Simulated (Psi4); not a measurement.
**UHF/cc-pV(D+d)Z (density fitting) run of C3N (cyanoethynyl radical)**

Aim: the energy change on altering one bond length of C3N (cyanoethynyl radical) at UHF/cc-pV(D+d)Z (density fitting), from 2 runs. 

Program for the calculation: Psi4 1.11.

7 further runs of the same task are left out: 5 that didn't finish, 2 set aside as unsound or not needed.

## Step 1: The system as given

The species is C3N (4 atoms), meant as a doublet with charge 0. As SMILES, `[C]#CC#N`. The shape is that of a GFN2-xTB optimisation.

Bond lengths: C1–C2 1.205 Å, C2–C3 1.367 Å, C3–N4 1.145 Å. Angles: C1–C2–C3 179.9°, C2–C3–N4 180.0°.

## Step 2: Energy and one-electron properties at UHF/cc-pV(D+d)Z (density fitting)

Input file calc.dat:

```
memory 1.6 GB

molecule {
  0 2
  C      0.890320    -0.780830     1.451360
  C      0.317470    -0.277960     0.518480
  C     -0.331870     0.290700    -0.541070
  N     -0.875920     0.768090    -1.428770
  no_reorient
  no_com
}

set {
  basis     cc-pV(D+d)Z
  reference uhf
}

result, w = energy("hf", return_wfn=True)
oeprop(w, "LOWDIN_CHARGES", "NO_OCCUPATIONS", "MULLIKEN_CHARGES", "ESP_AT_NUCLEI")
print_variables()
```

The run is started by

```
psi4 calc.dat calc.out -n 1
```

calc.out, shortened:

```text
[...]
  Running in c1 symmetry.
[...]
  Nuclear repulsion =   71.393833751484920
[...]
  Multiplicity = 2
[...]
  Nalpha       = 13
  Nbeta        = 12
[...]
    Number of basis functions: 56
[...]
   @DF-UHF iter   1:  -167.78899149045318   -1.14840e+00   6.72237e-03 ADIIS/DIIS
[...]
   @DF-UHF iter  17:  -167.89864200734667   -2.42343e-07   3.89558e-07 DIIS
[...]
   @S^2 Observed:                1.540185392E+00
[...]
    Orbital Energies [Eh]
    ---------------------
    Alpha Occupied:
       1A    -15.597003     2A    -11.356332     3A    -11.322490
       4A    -11.297418     5A     -1.243093     6A     -1.119319
       7A     -0.913008     8A     -0.665803     9A     -0.570401
      10A     -0.554487    11A     -0.554487    12A     -0.464464
      13A     -0.464464
    Alpha Virtual:
      14A      0.102095    15A      0.102095    16A      0.317058
      17A      0.353088    18A      0.353089    19A      0.389982
      20A      0.481692    21A      0.590466    22A      0.590466
      23A      0.603102    24A      0.676290    25A      0.676290
[...]
  @DF-UHF Final Energy:  -167.89864200734667
   => Energetics <=
    Nuclear Repulsion Energy =             71.3938337514849195
    One-Electron Energy =                -366.9916711275479315
    Two-Electron Energy =                 127.6991953687163601
    Total Energy =                       -167.8986420073466661
  UHF NO Occupations:
  HONO-2 :   11  A 1.8220533
  HONO-1 :   12  A 1.8220527
[...]
 Multipole Moments:
 ------------------------------------------------------------------------------------
     Multipole            Electronic (a.u.)      Nuclear  (a.u.)        Total (a.u.)
 ------------------------------------------------------------------------------------
 L = 1.  Multiply by 2.5417464519 to convert [e a0] to [Debye]
 Dipole X            :          2.1988858           -1.6552489            0.5436368
 Dipole Y            :         -1.9283350            1.4514797           -0.4768552
 Dipole Z            :          3.5866521           -2.6999840            0.8866681
 Magnitude           :                                                    1.1441645
[...]
  Mulliken Charges: (a.u.)
   Center  Symbol    Alpha    Beta     Spin     Total
       1     C     4.23812  1.96925  2.26887 -0.20736
       2     C     2.17693  3.44390 -1.26697  0.37918
       3     C     3.45742  2.60566  0.85176 -0.06308
       4     N     3.12754  3.98120 -0.85366 -0.10873
   Total alpha = 13.00000, Total beta = 12.00000, Total charge = -0.00000
  Lowdin Charges: (a.u.)
   Center  Symbol    Alpha    Beta     Spin     Total
       1     C     3.86770  2.01923  1.84847  0.11307
       2     C     2.70930  3.35929 -0.65000 -0.06859
[...]
```

Wall time 1.9 s (1 thread of AMD EPYC 7R43 (Zen 3), shared host); peak memory 0.2 GiB.

Atomic charges (e):

```tsv
atom	Löwdin	Mulliken
C1	+0.113	-0.207
C2	-0.069	+0.379
C3	-0.094	-0.063
N4	+0.050	-0.109
```

## Step 3: The distorted shape, same level

Input file input.dat:

```
memory 1.6 GB

molecule molecule1 {
  0 2
  C      0.833021    -0.730531     1.358049
  C      0.317470    -0.277960     0.518480
  C     -0.331870     0.290700    -0.541070
  N     -0.875920     0.768090    -1.428770
  units angstrom
  no_reorient
  no_com
}

set basis cc-pV(D+d)Z
set reference uhf

result, w = energy('scf', return_wfn=True)
oeprop(w, 'LOWDIN_CHARGES', 'NO_OCCUPATIONS', 'MULLIKEN_CHARGES', 'ESP_AT_NUCLEI', title='SCF')
```

The run is started by

```
psi4 input.dat output.dat -n 1
```

output.dat, shortened:

```text
[...]
  Running in c1 symmetry.
[...]
  Nuclear repulsion =   73.715991368080438
[...]
  Multiplicity = 2
[...]
  Nalpha       = 13
  Nbeta        = 12
[...]
    Number of basis functions: 56
[...]
   @DF-UHF iter   1:  -167.77197586479946   -9.73660e-01   6.49860e-03 ADIIS/DIIS
[...]
   @DF-UHF iter  15:  -167.85402028217359   -7.80071e-09   6.60210e-07 DIIS
[...]
   @S^2 Observed:                1.086733741E+00
[...]
  @DF-UHF Final Energy:  -167.85402028217359
   => Energetics <=
    Nuclear Repulsion Energy =             73.7159913680804380
    One-Electron Energy =                -371.5194755956939616
    Two-Electron Energy =                 129.9494639454399305
    Total Energy =                       -167.8540202821735932
  UHF NO Occupations:
  HONO-2 :   11  A 1.9304715
  HONO-1 :   12  A 1.9304713
[...]
 Multipole Moments:
 ------------------------------------------------------------------------------------
     Multipole            Electronic (a.u.)      Nuclear  (a.u.)        Total (a.u.)
 ------------------------------------------------------------------------------------
 L = 1.  Multiply by 2.5417464519 to convert [e a0] to [Debye]
 Dipole X            :          2.8591666           -2.3049254            0.5542412
 Dipole Y            :         -2.5079147            2.0217877           -0.4861270
 Dipole Z            :          4.6619972           -3.7579774            0.9040198
 Magnitude           :                                                    1.1665139
[...]
  Mulliken Charges: (a.u.)
   Center  Symbol    Alpha    Beta     Spin     Total
       1     C     4.09286  2.30776  1.78510 -0.40061
       2     C     2.29509  3.08652 -0.79143  0.61840
       3     C     3.37123  2.73521  0.63602 -0.10644
       4     N     3.24083  3.87051 -0.62969 -0.11134
   Total alpha = 13.00000, Total beta = 12.00000, Total charge =  0.00000
  Lowdin Charges: (a.u.)
   Center  Symbol    Alpha    Beta     Spin     Total
       1     C     3.64337  2.22912  1.41425  0.12752
       2     C     2.89952  3.19516 -0.29564 -0.09468
[...]
```

Run time: 1.8 s. Hardware: 1 thread of AMD EPYC 7R43 (Zen 3), shared host; peak memory 0.2 GiB.

Atomic charges (e):

```tsv
atom	Löwdin	Mulliken
C1	+0.128	-0.401
C2	-0.095	+0.618
C3	-0.074	-0.106
N4	+0.041	-0.111
```

## Step 4: What came out

Level: UHF/cc-pV(D+d)Z (density fitting).

```
                                                         quantity          value
                                        first shape: total energy  -167.89864 Eh
                                       first shape: dipole moment         2.91 D
                  first shape: HOMO energy (highest over α and β)      -12.38 eV
                   first shape: LUMO energy (lowest over α and β)        0.28 eV
                                                first shape: ⟨S²⟩          1.540
                                    distorted shape: total energy  -167.85402 Eh
                                   distorted shape: dipole moment         2.96 D
              distorted shape: HOMO energy (highest over α and β)      -12.65 eV
               distorted shape: LUMO energy (lowest over α and β)        0.35 eV
                                            distorted shape: ⟨S²⟩          1.087
energy change with the C1–C2 bond shortened from 1.205 to 1.084 Å       1.214 eV
```

In words: With the C1–C2 bond shortened from 1.205 to 1.084 Å the energy rises by 1.21 eV (28 kcal/mol). The first shape isn't relaxed at this level, so the change isn't measured from a minimum. ⟨S²⟩ (first shape) is 1.54 where a pure doublet has 0.75: the reference is spin-contaminated. Mulliken charges (first shape) run from -0.21 on C1 to +0.38 on C2. ⟨S²⟩ (distorted shape) is 1.09 where a pure doublet has 0.75: the reference is spin-contaminated.
